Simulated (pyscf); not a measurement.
This saddle point was located with ωB97X-D3(BJ)/def2-SVP in PySCF.

```xyz
11

In    -1.2347     0.0225     0.8090
C     -2.5767    -1.6359     0.5467
H     -2.1932    -2.2989    -0.2448
H     -3.5664    -1.2632     0.2374
H     -2.6943    -2.2147     1.4748
O     -0.3873     0.8891    -0.9487
Si     0.3821     1.9972     0.6121
H     -0.2465     0.9838    -1.8990
H      0.6634     2.4904     2.0203
H      1.7618     1.6402     0.1621
H     -0.1972     3.2304    -0.0025
```

Surface: singlet, charge 0. Lowest wavenumbers (cm⁻¹): 152i, 10, 28, 131, 149.

Problem. Name the species on either side of this saddle.

Solution. H₃C–In (SMILES [CH3][In]) [singlet] + HO–SiH₃ (SMILES O[SiH3]) ⇌ H₃C–In(OH)–SiH₃ (SMILES [CH3][In]([OH])[SiH3]), an insertion read from left to right: O–Si broken and In–O, In–Si formed. At ωB97M-D3(BJ)/def2-TZVP it lies +23.8 kcal/mol from the left side and +17.4 kcal/mol from the right (each side as separated species at their lowest minima found). On the reactant side the descent ends in a bound adduct, 8.5 kcal/mol under the separated species and 25.0 kcal/mol under the saddle at ωB97X-D3(BJ)/def2-TZVP. At ωB97X-D3(BJ)/def2-TZVP the barrier from the zero used here is 16.6 kcal/mol. The same reactants have a lower exit, to H₃Si–O–In [singlet] + CH₄ (barrier +1.0 kcal/mol at ωB97M-D3(BJ)/def2-TZVP, against +23.8 kcal/mol here). One saddle was located; it need not be the lowest between these sides. Elements past Kr carry the def2 core potentials, without spin-orbit coupling.
